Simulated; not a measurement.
Smallest direct gap on the k points sampled of zinc-blende BAs at several levels of theory

No measured gap is used here.

```csv
level (code),value (eV)
LDA+SOC,3.04
BLYP,3.37
PBE+SOC,3.08
RPBE,…
r²SCAN+SOC,3.24
B3LYP (VWN-RPA form),4.57
HSE06+SOC,3.90
PBE0,4.77
r²SCAN0,4.82
Hartree–Fock,…
G0W0@HSE06,…
G0W0@PBE,…
```

Q: Fill in the missing entries.

A: 
- RPBE, value (eV): 3.28
- Hartree–Fock, value (eV): 9.97
- G0W0@HSE06, value (eV): 4.49 ± 0.002
- G0W0@PBE, value (eV): 4.15 ± 0.001

Computed values are for a static lattice. Levels without +SOC have no spin–orbit coupling; where heavier elements are present it shifts gaps, mostly down, and can invert bands.  The ± on the GW values covers only their extrapolation; the gaps themselves are much less certain than that. G0W0@HSE06: GW on a hybrid start was not checked against another program. Values are at the measured cell. Cutoffs and k meshes differ between the levels. The program's density-functional and Hartree–Fock values are scalar-relativistic unless marked +SOC, with PAW data made under PBE.
